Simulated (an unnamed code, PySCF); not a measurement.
Pulling on the C1–O2 bond in CH4O (SMILES CO) (multiplicity 1 held, fragments rigid). Energies count from the point at 1.421 Å.
Geometry at that point (charge 0, multiplicity 1):
```xyz
6

C     -0.62976     0.15474     0.15037
O      0.67884    -0.24766    -0.22921
H     -0.79856     0.05002     1.22796
H     -1.32461    -0.50222    -0.37089
H     -0.84623     1.18810    -0.14287
H      1.31723     0.31692     0.21730
```

```tsv
level	energy at R = 4.546 Å (kcal/mol)	cost
R-HF/3-21G	230.34	-
R-HF/6-31G*	224.29	-
R-HF/cc-pVTZ	216.16	-
U-HF/cc-pVTZ	65.73	-
R-PBE/cc-pVTZ	136.33	×1
U-PBE/cc-pVTZ	108.36	-
R-r2SCAN/cc-pVTZ	146.27	×2
U-r2SCAN/cc-pVTZ	100.20	-
R-B3LYP/cc-pVTZ	151.30	×1
U-B3LYP/cc-pVTZ	101.96	-
R-wB97X-V/cc-pVTZ	187.80	×2
U-wB97X-V/cc-pVTZ	106.98	-
R-MP2/6-31G*	92.44	-
R-MP2/cc-pVTZ	106.93	-
U-MP2/cc-pVTZ	110.04	-
R-SCS-MP2/cc-pVTZ	90.06	-
U-SCS-MP2/cc-pVTZ	107.15	-
U-CCSD/cc-pVTZ	100.23	-
R-CCSD(T)/cc-pVTZ	57.06	×9
U-CCSD(T)/cc-pVTZ	103.28	-
CASSCF(4,3)/cc-pVTZ	84.59	-
SC-NEVPT2 on CASSCF(4,3)/cc-pVTZ	106.86	-
FIC-NEVPT4(SD) on CASSCF(4,3)/cc-pVTZ	101.88	-
FIC-MRCISD on CASSCF(4,3)/cc-pVTZ	100.21	-
FIC-MRCISD+Q on CASSCF(4,3)/cc-pVTZ	101.76	-
```

The rows run from 57.06 (R-CCSD(T)/cc-pVTZ) to 230.34 kcal/mol (R-HF/3-21G). The low R-CCSD(T) value is a failure of the method and not the bond's true energy: on a closed-shell reference its curve turns over as the bond breaks, and here it lies far below U-CCSD(T) (103.28) and FIC-MRCISD+Q (101.76). Restricted MP2 and SCS-MP2 also break down at such a distance, so their nearness to these two values is accidental. In cc-pVTZ the value moves U-HF 65.73, U-MP2 110.04, U-CCSD 100.23, U-CCSD(T) 103.28, a shift of 37.55 from U-HF to U-CCSD(T). The 4 U-functionals in cc-pVTZ without D3 or D4 span 8.16, from U-r2SCAN to U-PBE.

Restricted levels (R-, RO-) in cc, def2 and unpolarised 6-31G sets keep to the state of the molecule at rest. Unrestricted levels (U-) break spin symmetry where that is lower. Active spaces are followed from a long bond inwards. Curves can end on different states.

Cores are frozen in the correlated methods. Rows in 3-21G, 6-31G* carry no dispersion term and start afresh at each structure (6-31G* with six Cartesian d functions). MP2/6-31G* freezes PySCF's default core.

Doubts at one or more of the structures used: a restricted determinant that unrestricted orbitals would lower (R-HF/3-21G, R-HF/6-31G*, R-HF/cc-pVTZ, R-PBE/cc-pVTZ, R-r2SCAN/cc-pVTZ, R-B3LYP/cc-pVTZ, R-wB97X-V/cc-pVTZ, R-MP2/6-31G*, R-MP2/cc-pVTZ, R-SCS-MP2/cc-pVTZ, R-CCSD(T)/cc-pVTZ); a spin-contaminated determinant (U-HF/cc-pVTZ, U-PBE/cc-pVTZ, U-r2SCAN/cc-pVTZ, U-B3LYP/cc-pVTZ, U-wB97X-V/cc-pVTZ, U-MP2/cc-pVTZ, U-SCS-MP2/cc-pVTZ, U-CCSD/cc-pVTZ, U-CCSD(T)/cc-pVTZ); other coupled-cluster roots lie near (R-CCSD(T)/cc-pVTZ); T1 above 0.05 (R-CCSD(T)/cc-pVTZ); active orbitals that take no part (CASSCF(4,3)/cc-pVTZ, SC-NEVPT2 on CASSCF(4,3)/cc-pVTZ, FIC-NEVPT4(SD) on CASSCF(4,3)/cc-pVTZ, FIC-MRCISD on CASSCF(4,3)/cc-pVTZ, FIC-MRCISD+Q on CASSCF(4,3)/cc-pVTZ).

The values were computed with the unnamed code; PySCF for 3-21G rows, 6-31G* rows. Values without a source in brackets are computed.

Costs are rough ratios of core time to R-PBE/cc-pVTZ (about 1.5 s over the structures, on one shared machine); a dash marks a level with no comparable run of its own.
